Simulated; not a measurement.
**[CF3]+ (SMILES F[C+](F)F): levels of theory compared**

Aim: a comparison of 6 runs (B3LYP/STO-3G, BLYP/STO-3G, SVWN5/STO-3G, wB97X/STO-3G, CCSDT/STO-3G, CCSD/STO-3G) of [CF3]+. 

The calculation is run with an electronic-structure code.

5 further runs of the same task are left out: 5 that didn't finish.

**1. Starting point**

The species is [CF3]+ (4 atoms), meant as a singlet with charge +1. As SMILES, `F[C+](F)F`. The F3–C2 distance was set to 3.074 Å, away from the relaxed value. At this shape a bond of the SMILES string is far longer than usual.

Bond lengths: F1–C2 1.230 Å, C2–F4 1.230 Å. Angles: F1–C2–F4 120.0°.

**2. A single-point energy at B3LYP/STO-3G (run 1)**

job.yaml reads:

```yaml
crystal:
  periodic: [false, false, false]
  atoms:
    - {symbol: F, position_ang: [1.612872, 1.345534, 1.664516]}
    - {symbol: C, position_ang: [0.914272, 1.460134, 0.659116]}
    - {symbol: F, position_ang: [-0.609500, -0.973400, -0.439400]}
    - {symbol: F, position_ang: [0.825272, 2.548134, 0.093116]}
basis:
  gaussian: {orbitals: STO-3G}
total_charge: 1
hamiltonian: {xc: {name: B3LYP}}
accuracy: high
```

On the command line:

```
$ dft run job.yaml --threads 1 --pin off --max-ram 2610MiB --events-out events.jsonl --progress --plain --runs-dir runs
```

The log of the run:

```text
Warning: RAYON_NUM_THREADS=1 ignored (pool sized by the plan → 1); use --threads N
Functional definition: B3LYP
  name "B3LYP"
  parameter a0 = 0.2
  parameter ax = 0.72
  parameter ac = 0.81
  exchange = (1 - a0 - ax)*slater_x + ax*b88_x + a0*exact_x
  correlation = (1 - ac)*vwn_rpa_c + ac*lyp_c
331 factors; integrals over basis functions are off by at most 4.0e-8 eV
mean field evaluation 1: about -9017.2935 eV, gradient 3.0e1 eV
mean field evaluation 2: about -8674.2475 eV, gradient 2.9e1 eV
mean field evaluation 4: about -9018.8802 eV, gradient 9.8e0 eV
mean field evaluation 8: about -9018.8802 eV, gradient 9.8e0 eV
mean field evaluation 16: about -9039.7350 eV, gradient 6.9e-4 eV
mean field evaluation 32: about -9039.3636 eV, gradient 8.4e0 eV
mean field -9039.73500371 eV, -332.2041340341 hartree, gradient 2.5e-8 eV, S^2 0.000000; 4 other end points of the search recorded, 0 dependent functions left out
reference -9039.73502080 eV, -332.2041346620 hartree; 16, 16 occupied and 4, 4 virtual orbitals, 331 factors
Total energy: -9039.73502080 eV, -332.2041346620 hartree
```

It took 1.1 s on 1 thread of Arm Neoverse V2, shared host; peak memory 0.091 GiB.

**3. A single-point energy at BLYP/STO-3G (run 2)**

molecule.yaml reads:

```yaml
crystal:
  periodic: [false, false, false]
  atoms:
    - symbol: F
      position_ang: [1.612872, 1.345534, 1.664516]
    - symbol: C
      position_ang: [0.914272, 1.460134, 0.659116]
    - symbol: F
      position_ang: [-0.609500, -0.973400, -0.439400]
    - symbol: F
      position_ang: [0.825272, 2.548134, 0.093116]
basis:
  gaussian:
    orbitals: STO-3G
total_charge: 1
accuracy: high
hamiltonian:
  xc: {name: BLYP}
```

On the command line:

```
$ dft run molecule.yaml --threads 1 --pin off --max-ram 2610MiB --events-out events.jsonl --progress --plain --runs-dir runs
```

The log of the run:

```text
Warning: RAYON_NUM_THREADS=1 ignored (pool sized by the plan → 1); use --threads N
Functional definition: BLYP
  name "BLYP"
  parameter beta = 0.0042
  parameter a = 0.04918
  parameter b = 0.132
  parameter c = 0.2533
  parameter d = 0.349
  exchange = b88_x(beta = beta)
  correlation = lyp_c(a = a, b = b, c = c, d = d)
331 factors; integrals over basis functions are off by at most 4.0e-8 eV
mean field evaluation 1: about -9017.0939 eV, gradient 2.5e1 eV
mean field evaluation 2: about -8269.9549 eV, gradient 4.2e1 eV
mean field evaluation 4: about -8922.1167 eV, gradient 1.3e1 eV
mean field evaluation 8: about -9038.7825 eV, gradient 3.2e0 eV
mean field evaluation 16: about -9038.8567 eV, gradient 2.5e-6 eV
mean field evaluation 32: about -9036.3754 eV, gradient 1.9e1 eV
mean field evaluation 64: about -9023.2600 eV, gradient 5.4e1 eV
mean field -9038.85674153 eV, -332.1718584941 hartree, gradient 2.1e-8 eV, S^2 0.000000; 4 other end points of the search recorded, 0 dependent functions left out
reference -9038.85676494 eV, -332.1718593543 hartree; 16, 16 occupied and 4, 4 virtual orbitals, 331 factors
Total energy: -9038.85676494 eV, -332.1718593543 hartree
```

Run time: 1.9 s. Hardware: 1 thread of Arm Neoverse V2, shared host; peak memory 0.09 GiB.

**4. A single-point energy at SVWN5/STO-3G (run 3)**

input.yaml reads:

```yaml
crystal:
  periodic: [false, false, false]
  atoms:
    - {symbol: F, position_ang: [1.612872, 1.345534, 1.664516]}
    - {symbol: C, position_ang: [0.914272, 1.460134, 0.659116]}
    - {symbol: F, position_ang: [-0.609500, -0.973400, -0.439400]}
    - {symbol: F, position_ang: [0.825272, 2.548134, 0.093116]}
basis:
  gaussian:
    orbitals: STO-3G
total_charge: 1
hamiltonian:
  xc: {name: SVWN5}
accuracy: high
```

On the command line:

```
$ dft run input.yaml --threads 1 --pin off --max-ram 2610MiB --events-out events.jsonl --progress --plain --runs-dir runs
```

The log of the run:

```text
Warning: RAYON_NUM_THREADS=1 ignored (pool sized by the plan → 1); use --threads N
Functional definition: SVWN5
  name "SVWN5"
  exchange = slater_x
  correlation = vwn5_c
331 factors; integrals over basis functions are off by at most 4.0e-8 eV
mean field evaluation 1: about -8957.2271 eV, gradient 2.4e1 eV
mean field evaluation 2: about -8212.4748 eV, gradient 3.7e1 eV
mean field evaluation 4: about -8960.7448 eV, gradient 3.3e1 eV
mean field evaluation 8: about -8960.6817 eV, gradient 3.3e1 eV
mean field evaluation 16: about -8978.6464 eV, gradient 1.7e-4 eV
mean field evaluation 32: about -8975.5122 eV, gradient 3.2e1 eV
mean field evaluation 64: about -8977.7792 eV, gradient 1.2e0 eV
mean field -8978.64635902 eV, -329.9591677489 hartree, gradient 2.5e-8 eV, S^2 0.000000; 4 other end points of the search recorded, 0 dependent functions left out
reference -8978.64635986 eV, -329.9591677798 hartree; 16, 16 occupied and 4, 4 virtual orbitals, 331 factors
Total energy: -8978.64635986 eV, -329.9591677798 hartree
```

Run time: 0.97 s. Hardware: 1 thread of Arm Neoverse V2, shared host; peak memory 0.088 GiB.

Runs 4 to 5 aren't shown in full; the table further down has their settings and results.

**5. The energy at CCSD/STO-3G (run 6)**

Edit job.yaml of step 2 so:

```diff
@@ -10,3 +10,4 @@
 total_charge: 1
-hamiltonian: {xc: {name: B3LYP}}
+correlation: {method: ccsd, frozen_orbitals: {C: 1, F: 1}}
 accuracy: high
+scf: {omitted_lower_state_checks: [cluster_reference, increment]}
```

On the command line:

```
$ dft run job.yaml --threads 1 --pin off --max-ram 2610MiB --events-out events.jsonl --progress --plain --runs-dir runs
```

The log of the run:

```text
Warning: RAYON_NUM_THREADS=1 ignored (pool sized by the plan → 1); use --threads N
[... 14 lines left out ...]
4 core orbitals not correlated: weight in the atoms' cores, before any rotation towards them, 1.000 or more for the frozen orbitals, at most 0.000 for the correlated occupied ones
[... 53 lines left out ...]
WARN: these amplitudes may be one of several solutions (largest doubles amplitude 1.03, level shift 14.37 eV)
Total energy: -9012.13224750 eV, -331.1897514529 hartree
Checks for a lower state left out: cluster_reference, increment
```

Run time: 0.32 s. Hardware: 1 thread of Arm Neoverse V2, shared host.

**6. All runs side by side**

| run | level | frozen core orbitals | energy (Eh) | wall time |
| --- | --- | --- | --- | --- |
| 1 | B3LYP/STO-3G | – | -332.204135 | 1.1 s |
| 2 | BLYP/STO-3G | – | -332.171859 | 1.9 s |
| 3 | SVWN5/STO-3G | – | -329.959168 | 0.97 s |
| 4 | wB97X/STO-3G | – | -332.164310 | 4.2 s |
| 5 | CCSDT/STO-3G | 4 | -331.220838 | 0.84 s |
| 6 | CCSD/STO-3G | 4 | -331.189751 | 0.32 s |

**7. Results**

```
                                          quantity          value
                               run 6: total energy  -331.18975 Eh
run 6: correlation energy (4 core orbitals frozen)     -338.5 mEh
                              run 6: T1 diagnostic          0.091
```

**Reading.** Totals of different functionals can't be ranked against each other. In run 6 the T1 diagnostic is large, so a single reference may not serve. In runs 5, 6 the log says that unrestricted orbitals would lower the reference, so the values rest on an unstable closed-shell determinant (other closed-shell runs at this shape may share the fault). In runs 1, 2, 3, 4, 5, 6 the basis is minimal, so the values are rough. All runs together took 9.4 s, the longest 4.2 s.
